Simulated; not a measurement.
Results of PBE (PAW) for rock-salt ScN.

The run printed, among other lines:

```
Crystal: 2 atoms, lattice volume = 21.574 Å³
Basis set: ecut = 520 eV, 561 PW (Γ), exchange–correlation on 48×48×48 points (8 copies of the dense FFT grid, shifted against one another)
Bands: 12, of which v1, the nominal top of the filled ones, is band 8 counted from 1 (7 counted from 0)
Symmetry: 48 space group operations
Space group: Fm-3m (ITA 225), of the structure as read, at distance tolerance 2.8e-5 Å
k-points: 104 of 2744
Functional: x = pbe(κ = 0.804, μ = 0.2195149727645171), c = pbe(β = 0.06672455060314922)
SCF iter   1: F=—  HF=-2523.575090 eV  |F-HF|=—  |Δ(HF+E_count)|=         —  Δρ=1.13e-3  dr2=1.38e-4
SCF iter   2: F=—  HF=-2523.574708 eV  |F-HF|=—  |Δ(HF+E_count)|=   3.82e-4  Δρ=4.07e-4  dr2=9.80e-6
  ...
SCF iter   5: F=—  HF=-2523.574734 eV  |F-HF|=—  |Δ(HF+E_count)|=   1.65e-9  Δρ=2.14e-6  dr2=5.54e-10
SCF iter   6: F=-2523.574734 eV  HF=-2523.574734 eV  |F-HF|=1.09e-11  |Δ(HF+E_count)|=  1.77e-10  Δρ=6.59e-7  dr2=3.87e-11
SCF 1 converged in 6 iterations: F = -2523.574734 eV  dr2 = 3.87e-11
SCF converged after 6 iterations
Free energy (F): -2523.574734 eV
Internal energy: -2523.574732 eV  (E = F + TS)
E sigma→0 (E₀):  -2523.574733 eV
Fermi energy:    13.345558 eV
--- Forces (eV/Å), atoms counted from 1 ---
  atom   1  Sc    -0.00000000     0.00000000     0.00000000
  atom   2  N      0.00000000    -0.00000000    -0.00000000
--- Stress (GPa, compression-positive) ---
       13.971208      -0.000000       0.000000
       -0.000000      13.971208      -0.000000
        0.000000       0.000000      13.971208
  P = ⅓ Tr σ = 13.9712 GPa (139.712 kbar)
```

Task: Write an input file that could have produced this run (the log leaves some choices open).

Result: This is not unique; one that fits is 
Input:
```yaml
crystal:
  lattice:
    - [0.0, 2.2095475801, 2.2095475801]
    - [2.2095475801, 0.0, 2.2095475801]
    - [2.2095475801, 2.2095475801, 0.0]
  atoms:
    - { symbol: Sc, position: [0.0, 0.0, 0.0] }
    - { symbol: N, position: [0.5, 0.5, 0.5] }
basis:
  ecutwfc: 520
  ecutrho_ratio: 4
  xc_grid: 2
kpoints:
  mp_grid: { grid: [14, 14, 14] }
hamiltonian:
  xc: pbe
  dispersion: none
  pseudopotentials: { kind: paw }
scf:
  occupations: { method: fermi_dirac, width: 0.01 }
  convergence: { dr2_threshold: 0.0000000002 }
output:
  forces: true
  stress: true
  eigenvalues: true
```

The cell is one volume of an energy–volume scan, off the minimum.

Note: the gap of the solid is closed in this run. Note: the run finds no gap at this volume, although the solid has one.
